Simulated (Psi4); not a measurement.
**H3O+ (oxonium): wB97M-V/aug-cc-pVTZ**

What is the vertical singlet–triplet gap of H3O+ (oxonium) at wB97M-V/aug-cc-pVTZ? 

The results are computed with Psi4 1.11.

## Step 1: Starting point

H3O+ has 4 atoms, charge +1, and is taken as a singlet. As SMILES, `[OH3+]`. The coordinates come from a PBE0-D4/def2-TZVP relaxation.

Bond lengths: O1–H2 0.978 Å, O1–H3 0.978 Å, O1–H4 0.978 Å. Angles: H2–O1–H3 113.0°, H2–O1–H4 113.0°, H3–O1–H4 113.0°.

## Step 2: The energy at wB97M-V/aug-cc-pVTZ

Input file h3o.json:

```json
{
  "schema_name": "qcschema_input",
  "schema_version": 1,
  "molecule": {
    "schema_name": "qcschema_molecule",
    "schema_version": 2,
    "symbols": ["O", "H", "H", "H"],
    "geometry": [0.34387346, -0.10714747, -0.09970195, 0.4139634, 1.73560006, 0.02861045, -0.77269012, -0.69596723, -1.45013803, 0.01485325, -0.93248536, 1.52126732],
    "molecular_charge": 1,
    "molecular_multiplicity": 1,
    "fix_symmetry": "c1",
    "fix_com": true,
    "fix_orientation": true
  },
  "driver": "energy",
  "model": {
    "method": "wb97m-v",
    "basis": "aug-cc-pVTZ"
  },
  "keywords": {
    "reference": "rks",
    "puream": true,
    "e_convergence": 1e-09,
    "d_convergence": 1e-08,
    "scf_type": "pk",
    "dft_radial_points": 99,
    "dft_spherical_points": 590
  }
}
```

The run is started by

```sh
$ psi4 --qcschema h3o.json -n 1 --memory 2200MB
```

stdout:

```text
[...]
  Running in c1 symmetry.
[...]
  Nuclear repulsion =   13.956307389084099
[...]
  Multiplicity = 1
[...]
  Nalpha       = 5
  Nbeta        = 5
[...]
    Number of basis functions: 115
[...]
   @RKS iter   1:   -76.64415621727241    9.19972e-02   3.53489e-03 DIIS/ADIIS
[...]
   @RKS iter   9:   -76.70312765438874   -8.07177e-12   2.18796e-09 DIIS
[...]
    Orbital Energies [Eh]
    ---------------------
    Doubly Occupied:
       1A    -19.767432     2A     -1.578737     3A     -1.046755
       4A     -1.046726     5A     -0.853654
[...]
  @RKS Final Energy:   -76.70312765438874
   => Energetics <=
    Nuclear Repulsion Energy =             13.9563073890840990
    One-Electron Energy =                -128.5518559306132715
    Two-Electron Energy =                  44.5698733857749545
    DFT Exchange-Correlation Energy =      -6.7202612417815271
    Empirical Dispersion Energy =           0.0000000000000000
    VV10 Nonlocal Energy =                  0.0428087431470029
    Total Energy =                        -76.7031276543887373
[...]
 Multipole Moments:
 ------------------------------------------------------------------------------------
     Multipole            Electronic (a.u.)      Nuclear  (a.u.)        Total (a.u.)
 ------------------------------------------------------------------------------------
 L = 1.  Multiply by 2.5417464519 to convert [e a0] to [Debye]
 Dipole X            :         -2.6832288            2.4071142           -0.2761146
 Dipole Y            :          0.8360928           -0.7500323            0.0860605
 Dipole Z            :          0.7779257           -0.6978759            0.0800498
 Magnitude           :                                                    0.3000894
[...]
```

The result, in JSON:

```text
{
 "driver": "energy",
 "model": {
  "method": "wb97m-v",
  "basis": "aug-cc-pVTZ"
 },
 "success": true,
 "return_result": -76.70312765438874,
 "properties": {
  "calcinfo_nbasis": 115,
  "calcinfo_nmo": 115,
  "calcinfo_nalpha": 5,
  "calcinfo_nbeta": 5,
  "calcinfo_natom": 4,
  "nuclear_repulsion_energy": 13.956307389084099,
  "return_energy": -76.70312765438874,
  "scf_one_electron_energy": -128.55185593061327,
  "scf_two_electron_energy": 44.569873385774954,
  "scf_vv10_energy": 0.04280874314700288,
  "scf_xc_energy": -6.720261241781527,
  "scf_dipole_moment": [-0.2761146067571203, 0.08606052576335543, 0.08004979435189519],
  "scf_total_energy": -76.70312765438874,
  "scf_iterations": 9
 }
}
```

Wall time 62 s (1 thread of AMD EPYC 7R43 (Zen 3), shared host); peak memory 0.96 GiB.

## Step 3: The triplet at the same level

Input file job.py:

```python
import psi4

psi4.set_memory('2200 MB')
psi4.set_num_threads(1)
psi4.core.set_output_file('psi4.out', False)

mol = psi4.geometry("""
1 3
O      0.181970    -0.056700    -0.052760
H      0.219060     0.918440     0.015140
H     -0.408890    -0.368290    -0.767380
H      0.007860    -0.493450     0.805020
symmetry c1
""")

psi4.set_options({
    'basis': 'aug-cc-pVTZ',
    'reference': 'uks',
    'puream': True,
    'e_convergence': 1e-09,
    'd_convergence': 1e-08,
    'scf_type': 'pk',
    'dft_radial_points': 99,
    'dft_spherical_points': 590,
    'maxiter': 100,
})

E, wfn = psi4.energy('wb97m-v', return_wfn=True)
print(f'total energy {E:.8f} hartree = {E * 27.211386:.5f} eV')
```

The run is started by

```sh
$ python job.py
```

psi4.out:

```text
[...]
  Running in c1 symmetry.
[...]
  Nuclear repulsion =   13.956307360664804
[...]
  Multiplicity = 3
[...]
  Nalpha       = 6
  Nbeta        = 4
[...]
    Number of basis functions: 115
[...]
   @UKS iter   1:   -76.25521832517005    4.80935e-01   1.87455e-03 DIIS/ADIIS
[...]
   @UKS iter  10:   -76.29608765388653   -1.05587e-11   4.99806e-09 DIIS
[...]
   @S^2 Observed:                2.001249588E+00
[...]
    Orbital Energies [Eh]
    ---------------------
    Alpha Occupied:
       1A    -19.999222     2A     -1.777927     3A     -1.213952
       4A     -1.213926     5A     -1.113441     6A     -0.484038
    Alpha Virtual:
       7A     -0.191075     8A     -0.191070     9A     -0.122242
      10A     -0.095136    11A     -0.090769    12A     -0.090757
      13A     -0.037788    14A     -0.037784    15A     -0.015701
      16A     -0.013856    17A     -0.013849    18A      0.077769
      19A      0.122498    20A      0.122786    21A      0.122787
      22A      0.129636    23A      0.134569    24A      0.134574
      25A      0.225132    26A      0.225133    27A      0.296205
[...]
  @UKS Final Energy:   -76.29608765388653
   => Energetics <=
    Nuclear Repulsion Energy =             13.9563073606648036
    One-Electron Energy =                -126.5782823066393519
    Two-Electron Energy =                  42.9118432051366199
    DFT Exchange-Correlation Energy =      -6.6284819678402851
    Empirical Dispersion Energy =           0.0000000000000000
    VV10 Nonlocal Energy =                  0.0425260547916691
    Total Energy =                        -76.2960876538865449
[...]
 Multipole Moments:
 ------------------------------------------------------------------------------------
     Multipole            Electronic (a.u.)      Nuclear  (a.u.)        Total (a.u.)
 ------------------------------------------------------------------------------------
 L = 1.  Multiply by 2.5417464519 to convert [e a0] to [Debye]
 Dipole X            :          0.5249918           -0.5737000           -0.0487082
 Dipole Y            :         -0.1636028            0.1787591            0.0151563
 Dipole Z            :         -0.1521701            0.1663531            0.0141830
 Magnitude           :                                                    0.0529468
[...]
```

The script printed:

```text
total energy -76.29608765 hartree = -2076.12229 eV
```

Run time: 99 s. Hardware: 1 thread of AMD EPYC 7R43 (Zen 3), shared host; peak memory 0.96 GiB.

## Step 4: Outcome

At wB97M-V/aug-cc-pVTZ:

| quantity | value |
| --- | --- |
| singlet: total energy | -76.70313 Eh |
| singlet: HOMO energy | -23.23 eV |
| singlet: LUMO energy | -5.82 eV |
| singlet: HOMO–LUMO gap | 17.41 eV |
| triplet: total energy | -76.29609 Eh |
| triplet: HOMO energy (highest over α and β) | -13.17 eV |
| triplet: ⟨S²⟩ | 2.001 |
| vertical energy of the triplet above the singlet | 11.076 eV |

What this shows: At this shape the triplet lies 11.08 eV (1069 kJ/mol) above the singlet.
